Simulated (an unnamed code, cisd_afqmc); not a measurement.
Species: C₃H₆, charge 0, singlet. C3H6 (SMILES C1CC1).
B3LYP-D3(BJ)/def2-TZVP minimum from the unnamed code:
```xyz
9

C      0.0021     0.8680     0.0015
C      0.7506    -0.4358    -0.0075
C     -0.7527    -0.4321     0.0060
H      0.0117     1.4536     0.9108
H     -0.0045     1.4568    -0.9058
H      1.2503    -0.7291    -0.9208
H      1.2665    -0.7323     0.8958
H     -1.2539    -0.7261     0.9183
H     -1.2701    -0.7229    -0.8983
```
Charge 0, spin multiplicity 1.

Atomisation energy term by term, kcal/mol (programs: unnamed code, cisd_afqmc). Open shells are spin-unrestricted; no spin-orbit coupling. Cores are frozen in correlated methods. Rows without X2C or -DK are non-relativistic. The Monte Carlo rows (phaseless AFQMC, CISD trial, step 0.005/hartree) carry one-sigma bars that omit the constraint's bias. Outlying blocks are dropped, and bars are widened where a walk drifts. Over all cases where full CI ran beside it in this data, AFQMC minus full CI had a median of +0.1 mEh and passed +0.4 mEh in a tenth of the cases. CBS(X,Y): correlation extrapolated as X^-3, Hartree-Fock from the larger set. A bracket is a step between two methods taken in the basis named. 'core' is core correlation in cc-pwCVTZ, 'X2C' scalar relativity in cc-pVTZ-DK, both at CCSD(T). For partners of very few electrons the exact lower level stands in for a higher one.

```tsv
term	basis	kcal/mol
Hartree-Fock	cc-pVQZ	645.75
CCSD correlation	CBS(cc-pVTZ,cc-pVQZ)	194.45
(T)	CBS(cc-pVTZ,cc-pVQZ)	11.06
CCSDT(Q) - CCSD(T)	cc-pVDZ	0.29
core correlation	cc-pwCVTZ	3.55
scalar relativity	X2C, cc-pVTZ-DK	-0.58
minus zero-point energy	B3LYP-D3(BJ)/def2-TZVP, harmonic	-50.94
sum: D0		803.6
```

The step beyond CCSD(T) by other levels: AFQMC/CISD in cc-pVDZ 0.52 ± 0.28 kcal/mol.
